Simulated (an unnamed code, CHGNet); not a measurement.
## α-phase B: lattice parameter c by level of theory

No measured value is used here.

| level (code) | value (Å) |
|---|---|
| CHGNet-r²SCAN (CHGNet) | 12.562 |
| LDA (unnamed code) | 12.393 |
| PBE (unnamed code) | 12.546 |
| PBE-D3(BJ) (unnamed code) | 12.464 |
| r²SCAN+rVV10 (unnamed code) | 12.505 |
| HSE06 (unnamed code) | 12.495 |
| Hartree–Fock (unnamed code) | 12.604 |

Cutoffs and k meshes differ between the levels. The unnamed code's density-functional and Hartree–Fock values are scalar-relativistic unless marked +SOC, with PAW data made under PBE.

Machine-learned potentials (CHGNet-r²SCAN) are trained on DFT data, which may include these solids.

The unnamed code is a first-principles code.
